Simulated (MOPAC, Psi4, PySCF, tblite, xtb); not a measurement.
Dimer H3N ··· CH4 (SMILES N and C) at R = 3.50 Å between the centres of mass, closest contact 2.35 Å (lowest of the rigid-body minima from ten starts at GFN2-xTB). Geometry in Å and degrees:

```
C
H 1 1.0891
H 1 1.0891 2 109.47
H 1 1.0891 2 109.47 3 120.00
H 1 1.0891 2 109.47 4 120.00
N 3 2.3450 4 144.18 1 -177.34
H 6 1.0136 3 112.69 4 -69.41
H 6 1.0136 7 107.33 3 124.50
H 6 1.0136 7 107.33 8 115.10
```

- GFN2-xTB (tblite)
- SAPT0/jun-cc-pVDZ, frozen core (Psi4)
- revPBE/def2-TZVP, counterpoise-corrected (Psi4)
- revPBE-D3(BJ)/def2-TZVP, counterpoise-corrected (Psi4)
- PBE/def2-TZVP, counterpoise-corrected (Psi4)
- PBE-D3(BJ)/def2-TZVP, counterpoise-corrected (Psi4)
- M06-2X/def2-TZVP, counterpoise-corrected (Psi4)
- HF/aug-cc-pVTZ, counterpoise-corrected (Psi4)
- MP2/aug-cc-pVTZ = DF-MP2/aug-cc-pVTZ, frozen core, counterpoise-corrected run with Psi4
- SCS-MP2/aug-cc-pVTZ = DF-SCS-MP2/aug-cc-pVTZ, frozen core, counterpoise-corrected (Psi4)
- PM6, restricted, heats of formation (MOPAC)
- PM7, restricted, heats of formation (MOPAC)
- GFN1-xTB (xtb)
- RKS-B3LYP/6-31G* = restricted B3LYP/6-31G*, spherical d, no counterpoise correction run with PySCF 2.14.0
- RHF/LANL2DZ = PySCF with restricted Hartree-Fock/LANL2DZ, no counterpoise correction
- RHF/3-21G = restricted Hartree-Fock/3-21G, no counterpoise correction (PySCF)
- RKS-BP86/6-31G* = PySCF 2.14.0 with restricted BP86/6-31G*, spherical d, no counterpoise correction

Task: What interaction energy does each level give?

Result: 
```tsv
method	E_int / kJ/mol
RHF/3-21G	-9.34
GFN1-xTB	-7.65
GFN2-xTB	-5.27
RKS-B3LYP/6-31G*	-3.55
PM7	-3.45
PBE-D3(BJ)/def2-TZVP	-3.20
RKS-BP86/6-31G*	-2.96
PM6	-1.67
PBE/def2-TZVP	-1.07
revPBE-D3(BJ)/def2-TZVP	-0.45
M06-2X/def2-TZVP	-0.18
MP2/aug-cc-pVTZ	0.47
SAPT0/jun-cc-pVDZ	1.51
RHF/LANL2DZ	1.75
SCS-MP2/aug-cc-pVTZ	2.19
revPBE/def2-TZVP	3.79
HF/aug-cc-pVTZ	6.67
```
